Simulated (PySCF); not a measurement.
# O3 (ozone) at PBE0/STO-6G

What is the vertical ionisation energy of O3 (ozone) at PBE0/STO-6G? 

The calculation is run with PySCF 2.14.0.

17 further runs of the same task are left out: 8 that didn't finish, 9 set aside as unsound or not needed.

### Step 1. The system as given

O3 has 3 atoms, charge 0, and is taken as a singlet. As SMILES, `O=[O+][O-]`. The shape is that of a PBE0-D4/def2-TZVP optimisation.

Bond lengths: O1–O2 1.238 Å, O2–O3 1.238 Å. Angles: O1–O2–O3 118.4°.

### Step 2. A single-point energy at PBE0/STO-6G

Input file job.py:

```python
from pyscf import gto, dft

mol = gto.M(
    atom='''
O      1.603811    -1.012704     0.773843
O     -0.432558    -0.600177    -0.301222
O     -1.171252     1.612881    -0.472621
''',
    charge=0,
    max_memory=1860,
    basis='sto-6g',
    unit='bohr',
    verbose=3,
)

mf = dft.RKS(mol, xc='pbe0')
mf.grids.level = 5
mf.conv_tol = 1e-10
mf.kernel()
if not mf.converged:
    mf = mf.newton().run(mf.mo_coeff, mf.mo_occ)

energy = mf.e_tot
print('E(%s) = %.9f' % ('PBE0', energy))
```

The run is started by

```console
$ OMP_NUM_THREADS=1 python job.py
```

The program printed:

```text
converged SCF energy = -224.272777082577
E(PBE0) = -224.272777083
```

Run time: 2.1 s. Hardware: 1 thread of Arm Neoverse V1, shared host; peak memory 0.18 GiB.

### Step 3. The doublet cation at the same level

Input file geometry.xyz:

```xyz
3
O3
O      0.848700    -0.535900     0.409500
O     -0.228900    -0.317600    -0.159400
O     -0.619800     0.853500    -0.250100
```

Input file run.py:

```python
from pyscf import gto, dft

mol = gto.M(
    atom='geometry.xyz',
    basis='sto-6g',
    charge=1,
    spin=1,
    verbose=4,
    max_memory=1860,
)

calc0 = dft.UKS(mol, xc='pbe0')
calc0.grids.level = 5
calc0.conv_tol = 1e-10
calc0.kernel()
if not calc0.converged:
    calc0 = calc0.newton().run(calc0.mo_coeff, calc0.mo_occ)

energy = calc0.e_tot
print('E(%s) = %.9f' % ('PBE0', energy))
```

The run is started by

```console
$ OMP_NUM_THREADS=1 python run.py
```

The program printed:

```text
PySCF version 2.14.0

[INPUT] num. atoms = 3
[INPUT] num. electrons = 23
[INPUT] charge = 1
[INPUT] spin (= nelec alpha-beta = 2S) = 1
[INPUT] symmetry False subgroup None
[INPUT] Mole.unit = angstrom
[INPUT] Symbol           X                Y                Z      unit          X                Y                Z       unit  Magmom
[INPUT]  1 O      0.848700000000  -0.535900000000   0.409500000000 AA    1.603810561918  -1.012704230154   0.773842848009 Bohr   0.0
[INPUT]  2 O     -0.228900000000  -0.317600000000  -0.159400000000 AA   -0.432558309913  -0.600177017162  -0.301222344256 Bohr   0.0
[INPUT]  3 O     -0.619800000000   0.853500000000  -0.250100000000 AA   -1.171252252005   1.612881247316  -0.472620503754 Bohr   0.0

nuclear repulsion = 70.6416483617444
number of shells = 9
number of NR pGTOs = 90
number of NR cGTOs = 15
basis = sto-6g
ecp = {}

[... 33 lines left out ...]
WARN: HOMO -0.26840554032215 >= LUMO -0.268405540322149
[... 46 lines left out ...]
converged SCF energy = -223.908748114308  <S^2> = 0.75918202  2S+1 = 2.009161
E(PBE0) = -223.908748114
```

It took 3.6 s on 1 thread of Arm Neoverse V1, shared host; peak memory 0.18 GiB.

### Step 4. Outcome

At PBE0/STO-6G:

| quantity | value |
| --- | --- |
| singlet O3: total energy | -224.27278 Eh |
| singlet O3: dipole moment | 0.38 D |
| singlet O3: HOMO energy | -5.17 eV |
| singlet O3: LUMO energy | -0.78 eV |
| singlet O3: HOMO–LUMO gap | 4.39 eV |
| doublet cation: total energy | -223.90875 Eh |
| doublet cation: HOMO energy (highest over α and β) | -17.69 eV |
| doublet cation: LUMO energy (lowest over α and β) | -14.58 eV |
| doublet cation: ⟨S²⟩ | 0.759 |
| vertical ionisation energy (to the doublet cation) | 9.906 eV |

In words: The vertical ionisation energy comes to 9.91 eV (228 kcal/mol). The negative HOMO energy of the first species, 5.17 eV, lies 4.73 eV below that difference. In a minimal basis such a difference can be off by several eV, whatever the method.
